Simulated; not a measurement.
The C1–F2 bond of CH3F (SMILES CF) is stretched (multiplicity 1, the rest rigid).
Geometry at rest (charge 0, multiplicity 1):
```xyz
5

C     -0.626     0.091     0.061
F      0.742    -0.108    -0.072
H     -0.906    -0.067     1.103
H     -0.865     1.112    -0.241
H     -1.149    -0.621    -0.580
```

Frozen-core correlation.

The values were computed with an electronic-structure code. Values without a source in brackets are computed.

FIC-MRCISD+Q on CASSCF(6,4)/cc-pVTZ, total energies (hartree):

```json
[
 {"R (Å)": "1.389", "CASSCF": "-139.119685", "MRCISD": "-139.516413", "weight c² of the reference": "0.92019"},
 {"R (Å)": "2.431", "CASSCF": "-138.989060", "MRCISD": "-139.366440", "weight c² of the reference": "0.91851"},
 {"R (Å)": "4.446", "CASSCF": "-138.965679", "MRCISD": "-139.334958", "weight c² of the reference": "0.92097"}
]
```

Q: Add the Davidson correction (E_MRCISD − E_CASSCF)(1 − c²)/c² and give the energies above the first point at the three levels.

A: 
Corrections (hartree): -0.034408, -0.033483, -0.031687. Above the first point (kcal/mol):
- R = 2.431 Å: CASSCF 82.0, MRCISD 94.1, with the correction 94.7
- R = 4.446 Å: CASSCF 96.6, MRCISD 113.9, with the correction 115.6

Doubts at one or more of the structures used: active orbitals that take no part (FIC-MRCISD+Q on CASSCF(6,4)/cc-pVTZ).
